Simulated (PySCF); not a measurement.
Ground-state electric properties of a mixed set of molecules.

All values: CAM-B3LYP/def2-SVPD (PySCF) at PBE0-D3(BJ)/def2-SVP geometries, gas phase, one conformer each. Core orbitals are frozen in the response; Δα² is half the sum of the squared differences of the principal polarisabilities. Atoms past krypton carry effective core potentials.

Task: Rank by dipole moment, highest first.
A. `[CH3:1][O:2][SiH2:3][C:4]#[C:5][SiH3:6]` with C1–O2–Si3–C4 -55°
B. Ag(CO)(SiH3) (`[O+]#[C-]->[Ag][SiH3]`)
C. `[CH2:1]=[C:2]([CH3:3])[Si@@:4]([OH:5])([SiH3:6])[CH2:7][CH3:8]` with C1–C2–Si4–O5 -11°, C2–Si4–O5–H -62°, C2–Si4–C7–C8 177°
D. `c1cc(ccc1Cl)F`
E. Te(SiH3)2 (`[SiH3][Te][SiH3]`)
F. Ag(CO)F (`[O+]#[C-]->[Ag][F]`)

Result: F (5.78 D), B (5.17 D), C (2.24 D), A (1.18 D), E (0.70 D), D (0.22 D).

Task: Rank by polarisability anisotropy Δα, lowest first.
A. `[SiH3][Te][SiH3]` (Te(SiH3)2)
B. `[OH:1][c:2]1[cH:3][cH:4][cH:5][cH:6][cH:7]1` with H–O1–C2–C3 180°
C. 1-chloro-2,2-dimethylpropane (`CC(C)(C)CCl`)
D. `Fc1ccc(Cl)cc1`
E. `[CH3:1][O:2][SiH2:3][C:4]#[C:5][SiH3:6]` with C1–O2–Si3–C4 -55°
F. Ag(CO)(SiH3) (`[O+]#[C-]->[Ag][SiH3]`)

Result: C (2.05 Å³), A (4.75 Å³), B (6.36 Å³), F (6.67 Å³), E (6.90 Å³), D (7.78 Å³).

Task: Rank by HOMO–LUMO gap, lowest first.
A. `C[O+]([AlH3-])COC=O`
B. `OC1=CC=CC=C1`
C. `[O+]#[C-]->[Ag][SiH3]`
D. `CO[SiH2]C#C[SiH3]`
E. `Fc1ccccc1Cl`
F. `CC(C)(C)CCl`

Result: C (6.18 eV), B (8.51 eV), E (8.69 eV), A (9.07 eV), D (9.60 eV), F (10.87 eV).

All values together:

| SMILES | formula | μ (D) | HOMO (eV) | LUMO (eV) | α (Å³) | Δα (Å³) | electrons | α per electron (Å³) | ΔSCF removal energy (eV) |
| --- | --- | --- | --- | --- | --- | --- | --- | --- | --- |
| Fc1ccc(Cl)cc1 | C6H4ClF | 0.22 | -8.39 | 0.11 | 12.13 | 7.78 | 66 | 0.184 | 9.16 |
| Fc1ccccc1Cl | C6H4ClF | 2.63 | -8.53 | 0.16 | 12.17 | 7.66 | 66 | 0.184 | 9.28 |
| C=C(C)[Si@@](O)([SiH3])CC | C5H14OSi2 | 2.24 | -8.49 | 0.68 | 18.00 | 3.44 | 80 | 0.225 | 9.07 |
| CO[SiH2]C#C[SiH3] | C3H8OSi2 | 1.18 | -9.46 | 0.14 | 14.00 | 6.90 | 62 | 0.226 | – |
| CC(C)(C)CCl | C5H11Cl | 2.10 | -9.73 | 1.14 | 11.29 | 2.05 | 58 | 0.195 | – |
| Oc1ccccc1 | C6H6O | 1.32 | -7.79 | 0.73 | 10.75 | 6.36 | 50 | 0.215 | 8.57 |
| [SiH3][Te][SiH3] | H6Si2Te | 0.70 | -7.64 | 0.04 | 15.12 | 4.75 | 86 | 0.176 | 8.43 |
| C=CC[Si](C)(C)O[SiH3] | C5H14OSi2 | 1.29 | -8.30 | 0.96 | 16.97 | 3.62 | 80 | 0.212 | 8.96 |
| C[O+]([AlH3-])COC=O | C3H9AlO3 | 3.63 | -8.91 | 0.17 | 11.87 | 2.25 | 64 | 0.185 | 9.96 |
| [O+]#[C-]->[Ag][F] | CAgFO | 5.78 | -9.94 | -1.56 | 5.83 | 3.94 | 70 | 0.083 | 10.96 |
| [O+]#[C-]->[Ag][SiH3] | CH3AgOSi | 5.17 | -7.65 | -1.46 | 11.77 | 6.67 | 78 | 0.151 | 8.47 |

Conformers: `[CH2:1]=[C:2]([CH3:3])[Si@@:4]([OH:5])([SiH3:6])[CH2:7][CH3:8]` with C1–C2–Si4–O5 -11°, C2–Si4–O5–H -62°, C2–Si4–C7–C8 177°; `[CH3:1][O:2][SiH2:3][C:4]#[C:5][SiH3:6]` with C1–O2–Si3–C4 -55°; `[OH:1][c:2]1[cH:3][cH:4][cH:5][cH:6][cH:7]1` with H–O1–C2–C3 180°; `[CH2:1]=[CH:2][CH2:3][Si:4]([CH3:5])([CH3:6])[O:7][SiH3:8]` with C1–C2–C3–Si4 -105°, C2–C3–Si4–C5 -57°, C3–Si4–O7–Si8 -30°; `[CH3:1][O+:2]([AlH3-:3])[CH2:4][O:5][CH:6]=[O:7]` with C1–O2–C4–O5 -79°, O2–C4–O5–C6 96°, C4–O5–C6–O7 -2°.

A dash marks a removal energy that wasn't run or isn't settled.

Task: By how much does the ΔSCF value exceed −ε(HOMO) over the species that have both?

Result: By 0.58 to 1.05 eV, 0.80 eV on average, over 9 species.

Run times: 11 timed runs behind this (TDDFT CAM-B3LYP/def2-SVPD; inputs of 4 to 22 atoms) needed 26 s to 14 min of wall time each (median 88 s), on one thread of various AMD EPYC and Arm Neoverse processors (where recorded). Some hosts were shared, so the times are rough.
